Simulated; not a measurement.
Input file:

```yaml
crystal:
  periodic: [false, false, false]
  atoms:
    - {symbol: Be, position_ang: [0.000000, 0.000000, 0.000000]}
    - {symbol: Na, position_ang: [0.000000, 0.000000, 3.357600]}
basis:
  gaussian: {orbitals: def2-mTZVP}
total_charge: 1
hamiltonian: {pseudopotentials: {relativity: none}}
correlation: {method: fic_mrcisd_q_relaxed, electrons: outside_noble_gas, active_space: {window: {electrons: 2, orbitals: 4}}}
```

```sh
$ dft run in.yaml --threads 1 --pin off --events-out ev --progress --plain --max-ram 2393MiB
```

Roughly how long does this take on 1 thread of AMD EPYC 7B13, shared host, and how much host memory?

0.51 s wall and 0.09 GiB.

```
306 factors; integrals over basis functions are off by at most 1.6e-4 eV
mean field evaluation 1: about -4796.0460 eV, gradient 2.5e0 eV
mean field evaluation 2: about -4796.0458 eV, gradient 2.6e0 eV
mean field evaluation 4: about -4796.1260 eV, gradient 1.6e-1 eV
mean field evaluation 8: about -4796.1260 eV, gradient 1.4e-6 eV
mean field -4796.12598900 eV, -176.2543791649 hartree, gradient 2.3e-6 eV, S^2 0.000000; 0 other end points of the search recorded, 0 dependent functions left out; unrestricted orbitals would lower it
reference -4796.12598900 eV, -176.2543791649 hartree; 7, 7 occupied and 18, 18 virtual orbitals, 306 factors
state -4797.18140079 eV, -176.2931648328 hartree
contracted CI cycle   1: correlation 0.00000000 eV, 0.0000000000 hartree, residual 1.31e0 eV
contracted CI cycle   2: correlation -0.04812156 eV, -0.0017684349 hartree, residual 6.63e-1 eV
contracted CI cycle   3: correlation -0.05043769 eV, -0.0018535510 hartree, residual 1.84e-1 eV
contracted CI cycle   4: correlation -0.05110263 eV, -0.0018779872 hartree, residual 1.13e-1 eV
contracted CI cycle   5: correlation -0.05124703 eV, -0.0018832935 hartree, residual 1.55e-2 eV
contracted CI cycle   6: correlation -0.05125321 eV, -0.0018835208 hartree, residual 5.35e-3 eV
contracted CI cycle   7: correlation -0.05125387 eV, -0.0018835448 hartree, residual 2.03e-3 eV
contracted CI cycle   8: correlation -0.05125392 eV, -0.0018835469 hartree, residual 3.43e-4 eV
state -4797.18140079 eV, -176.2931648328 hartree; corrected -4797.23277636 eV, -176.2950528500 hartree
Total energy: -4797.23277636 eV, -176.2950528500 hartree
```

Natural occupations: 1.8236 0.0641 0.0562 0.0562.
